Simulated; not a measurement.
Molecular dynamics of C2H2F, charge -1

input.yaml

```yaml
crystal:
  periodic: [false, false, false]
  atoms:
    - { symbol: C, position_ang: [0.769137, -0.735241, -0.189463] }
    - { symbol: C, position_ang: [-0.101881, 0.29541, -0.059767] }
    - { symbol: F, position_ang: [0.10812, 1.559025, -0.740326] }
    - { symbol: H, position_ang: [0.307065, -1.562507, 0.468338] }
    - { symbol: H, position_ang: [-1.08243, 0.443313, 0.521227] }
total_charge: -1
basis:
  gaussian: { orbitals: STO-3G }
hamiltonian:
  xc: blyp
md:
  timestep: 1.0
  n_steps: 500
  ensemble: nvt_langevin
  temperature: 200.0
  initial_velocities: maxwell_boltzmann
  seed: 154968
  friction: 0.01
scf:
  lower_state_search: "off"
```

Run as:

```bash
$ dft run input.yaml --threads 1 --pin off --max-ram 2048MiB --backend cpu --events-out ev --progress --plain --runs-dir out
```

It starts from a relaxed structure.

Output, in part (step lines, the closing report, with atoms numbered from 0):

```
md step     0: t =     0.00 fs  T =   160.0 K  F+E_penalty+E_count = -4748.83491945 eV  E_kin = 0.103408 eV  (14 SCF iters)
md step     1: t =     1.00 fs  T =   156.6 K  F+E_penalty+E_count = -4748.83195285 eV  E_kin = 0.101189 eV  (20 SCF iters)
md step     2: t =     2.00 fs  T =   161.0 K  F+E_penalty+E_count = -4748.82318160 eV  E_kin = 0.104049 eV  (20 SCF iters)
md step     3: t =     3.00 fs  T =   132.7 K  F+E_penalty+E_count = -4748.81078679 eV  E_kin = 0.085770 eV  (20 SCF iters)
md step     4: t =     4.00 fs  T =   110.3 K  F+E_penalty+E_count = -4748.79948680 eV  E_kin = 0.071298 eV  (19 SCF iters)
md step     5: t =     5.00 fs  T =   103.8 K  F+E_penalty+E_count = -4748.79100321 eV  E_kin = 0.067076 eV  (19 SCF iters)
md step     6: t =     6.00 fs  T =    93.7 K  F+E_penalty+E_count = -4748.78684504 eV  E_kin = 0.060540 eV  (13 SCF iters)
md step     7: t =     7.00 fs  T =    81.9 K  F+E_penalty+E_count = -4748.78917115 eV  E_kin = 0.052950 eV  (13 SCF iters)
[... lines left out ...]
md step   497: t =   497.00 fs  T =   275.3 K  F+E_penalty+E_count = -4748.71191885 eV  E_kin = 0.177936 eV  (19 SCF iters)
md step   498: t =   498.00 fs  T =   266.5 K  F+E_penalty+E_count = -4748.68936679 eV  E_kin = 0.172215 eV  (19 SCF iters)
md step   499: t =   499.00 fs  T =   287.1 K  F+E_penalty+E_count = -4748.70855311 eV  E_kin = 0.185541 eV  (19 SCF iters)
md step   500: t =   500.00 fs  T =   303.5 K  F+E_penalty+E_count = -4748.73717053 eV  E_kin = 0.196176 eV  (19 SCF iters)
Total energy: -4748.73731997 eV, -174.5128776991 hartree
Atom 0 at     1.042374    -0.608410    -0.052875 Å, force    -0.901462     0.938741    -0.223660 eV/Å
Atom 1 at     0.206191     0.478204     0.186822 Å, force     1.865417    -2.612920     1.012972 eV/Å
Atom 2 at    -0.186665     1.375245    -0.811806 Å, force    -0.413602     1.060601    -1.347895 eV/Å
Atom 3 at     1.143799    -1.129015     0.980898 Å, force    -0.101967     0.354397     0.005933 eV/Å
Atom 4 at    -0.214087     0.881326     1.151029 Å, force    -0.448386     0.259182     0.552650 eV/Å
Dipole moment:    -0.442708     0.647497    -0.018160 e Å
```

The steps, from the saved trajectory:

```
time (fs)  T (K)  potential energy less start (eV)
      0.0    160                             0.000
     16.0     92                             0.031
     32.0    116                             0.028
     48.0     88                             0.047
     64.0    124                             0.038
     80.0    115                             0.035
     96.0    141                             0.019
    112.0    138                             0.054
    128.0    147                             0.036
    144.0    179                             0.066
    160.0    142                             0.062
    176.0    182                             0.070
    192.0    116                             0.129
    208.0    282                             0.053
    224.0    189                             0.113
    240.0    178                             0.103
    256.0    241                             0.080
    272.0    183                             0.129
    288.0    173                             0.111
    304.0    244                             0.087
    320.0    233                             0.192
    336.0    235                             0.193
    352.0    341                             0.173
    368.0    246                             0.181
    384.0    170                             0.217
    400.0    343                             0.087
    416.0    233                             0.141
    432.0    202                             0.155
    448.0    260                             0.177
    464.0    334                             0.146
    480.0    119                             0.200
    496.0    352                             0.087
```

The run went to its last step. The mean temperature of the second half is 27 % above the set value. A run of 0.5 ps of so small a system gives no equilibrium averages. Limits of this set-up: minimal basis, an anion without diffuse functions, the dipole of an ion depends on the origin.

The same pairs are bonded in the first frame and the last. Pairs count as bonded within 1.25 times the sum of covalent radii (0.12 Å more for H–H).

Last frame:

```xyz
5
Properties=species:S:1:pos:R:3
C 1.042 -0.608 -0.053
C 0.206 0.478 0.187
F -0.187 1.375 -0.812
H 1.144 -1.129 0.981
H -0.214 0.881 1.151
```

Run time: 2.9 min on 1 thread of Arm Neoverse V1, with other jobs on the host, peak memory 0.068 GiB.
